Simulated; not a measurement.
`CN=C(O)C=N` + `NCS` → `N=CNCS` + `C/N=C/O`  (substitution at a C–C bond)

Program: an electronic-structure code. Geometries: PBE0-D4/def2-TZVP. ΔE: electronic, gas phase. CCSD(T)/CBS is the MP2 limit (def2-TZVPP, def2-QZVPP) plus CCSD(T) − MP2 in def2-TZVPP, frozen cores. Functionals use def2-TZVPP. One conformer a species, not always the lowest.

| level | ΔE (kJ/mol) |
| --- | --- |
| PBE0-D4 | -57.7 |
| ωB97X-V | -54.0 |
| PBE0 | -56.9 |
| CCSD/CBS(def2) | -45.7 |

(1) What does CCSD(T)/CBS give? (Estimate.)

Largest T1 diagnostic among the species: 0.013.

Results:

(1) The program gave: -46.2 kJ/mol. The listed levels differ from it by -11.5, -7.8, -10.7, 0.5 kJ/mol.

CCSD(T)/CBS has its own doubt, a few kJ/mol and more with outer-core shells, so smaller differences from it don't rank the levels.

Wall-clock times of runs on species here: CCSD(T)/def2-TZVPP single point (4 runs), 21 s to 4.6 min each. They ran on 2 to 4 threads of various Arm Neoverse and Intel Xeon processors. Shared hosts; development build.
